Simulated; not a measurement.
## How the smallest direct gap on the k points sampled of wurtzite BeO moves with the method

No measured value is used here.

Task: Put these levels in order of the smallest direct gap on the k points sampled that they give for wurtzite BeO, smallest first: G0W0@HSE06, Hartree–Fock, LDA, PBE0, r²SCAN.

Result: LDA (7.54 eV), r²SCAN (8.46 eV), PBE0 (10.24 eV), G0W0@HSE06 (11.47 eV), Hartree–Fock (18.95 eV)

Computed values are for a static lattice.  A ± on a computed value is a rough bar: the spread of its extrapolation, a floor set from checks against published values, or a statistical error. G0W0@HSE06: GW on a hybrid start was not checked against another program. Values are at the measured cell. Cutoffs and k meshes differ between the levels. The program's density-functional and Hartree–Fock values are scalar-relativistic unless marked +SOC, with PAW data made under PBE.
